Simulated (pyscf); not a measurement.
**Routes from HO–SiH₃ (SMILES O[SiH3]) + HO–Ti(OH)(OH)–Cl (SMILES [OH][Ti]([OH])([OH])[Cl])**

The step in row 1 breaks two bonds and forms two; that in row 2 breaks three and forms three. Each was searched with GFN2-xTB (tblite) first. Structures and frequencies: ωB97X-D3(BJ)/def2-SVP in PySCF. Energies: ωB97M-D3(BJ)/def2-TZVP, kcal/mol, from the separated reactants, singlet surface; ΔG‡ with ideal gas, 1 atm, RRHO with modes under 100 cm⁻¹ raised to 100, one conformer, R ln 2 for chiral ones without a mode under 150 cm⁻¹.

```json
[
 {"products": "HO–Ti(OH)(OH)–O–SiH₃ + HCl", "type": "four-centre exchange", "ΔE‡": "6.4", "ΔE": "+2.8", "ΔG‡ 298 K": "16.6", "ΔG‡ 900 K": "41.2", "ν‡ (cm⁻¹)": "635i"},
 {"products": "HO–SiH₂–O–Ti(OH)(OH)–Cl + H₂", "type": "multi-bond step", "ΔE‡": "19.1", "ΔE": "-27.8", "ΔG‡ 298 K": "31.4", "ΔG‡ 900 K": "59.0", "ν‡ (cm⁻¹)": "1552i"}
]
```

Row 1: On the reactant side the descent ends in an adduct with a O–Ti contact (not fully relaxed), 12.5 kcal/mol under the separated species and 16.6 kcal/mol under the saddle at ωB97X-D3(BJ)/def2-TZVP. On the product side the descent ends in a complex (not fully relaxed), 6.3 kcal/mol under the separated species and 6.9 kcal/mol under the saddle at ωB97X-D3(BJ)/def2-TZVP. Row 2: On the reactant side the descent ends in an adduct with a O–Ti, O–Si contact, 10.2 kcal/mol under the separated species and 25.3 kcal/mol under the saddle at ωB97X-D3(BJ)/def2-TZVP. On the product side the descent ends in an adduct with a Si–Ti contact (not fully relaxed), 0.3 kcal/mol over the separated species and 45.5 kcal/mol under the saddle at ωB97X-D3(BJ)/def2-TZVP. 

Plain bond fissions and candidates not yet searched are not listed, and one of them may be faster. Each barrier is that of the saddle found; lower ones may exist.
